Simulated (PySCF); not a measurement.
## Do core-level shifts follow atomic charges?

Compound: C5H7N.
Numbering: `[H]/[N:2]=[CH:3]\[C@:4]12[CH2:5][C@H:6]1[CH2:7]2`

Binding energies: delta-SCF UKS SCAN, pcX-2 on the ionised atom, pcseg-1 elsewhere, spin-free X2C (PySCF). Charges: PBE0/pcSseg-1 ground-state density, for the ionised atom.

```
atom                    environment  C 1s (eV)  Mulliken (e)  IAO (e)  Hirshfeld (e)  ESP (e)
  C6  sp3 carbon at a ring junction     291.16        -0.153   -0.132         -0.044   +0.055
  C4  sp3 carbon at a ring junction     291.20        -0.336   -0.039         -0.017   +0.057
  C5     three-membered-ring carbon     291.37        -0.084   -0.260         -0.069   -0.575
  C3                   imine carbon     291.90        +0.111   +0.035         +0.043   +0.345
```

Problem. How well does each charge scheme correlate with the binding energies over these sites?

Solution. Mulliken: r = 0.88, slope 1.6 eV per e; Hirshfeld: r = 0.77, slope 5.4 eV per e; IAO: r = 0.51, slope 1.4 eV per e; ESP: r = 0.41, slope 0.4 eV per e. Mulliken charges have the highest r, on only 4 points.

Problem. The point-charge model writes a binding energy as kq + V + constant, with V the potential of the other atoms' charges at the site. What does it give with the Hirshfeld charges?

Solution. V = Σ 14.40 eV Å × q/r over all other atoms: +0.45 eV at C6, -0.26 eV at C4, +1.03 eV at C5, -1.41 eV at C3. Fitting binding energy − V to q gives k = 27.3 eV per e and leaves an rms residual of 0.14 eV, against 0.19 eV for the fit on q alone. The model has no term for differences in relaxation between sites.

The unrestricted hole states depart most from a pure doublet (⟨S²⟩ = 0.75; over 0.85 named) for C 1s of C3 (0.86), which makes this value less certain. One conformer (not necessarily the lowest) at the PBE0-D3(BJ)/def2-SVP geometry, without solvent, vibrations or thermal averaging.

Conformer computed: `[H]/[N:2]=[CH:3]\[C@:4]12[CH2:5][C@H:6]1[CH2:7]2`: N2–C3–C4–C5 -175°.

Cost: of two timed runs behind this (inputs of 13 atoms), the shorter took 9.5 s of wall time and the longer 30 s, on one thread (processor not recorded). Among them: PBE0/pcSseg-1 NMR shielding, 9.5 s.
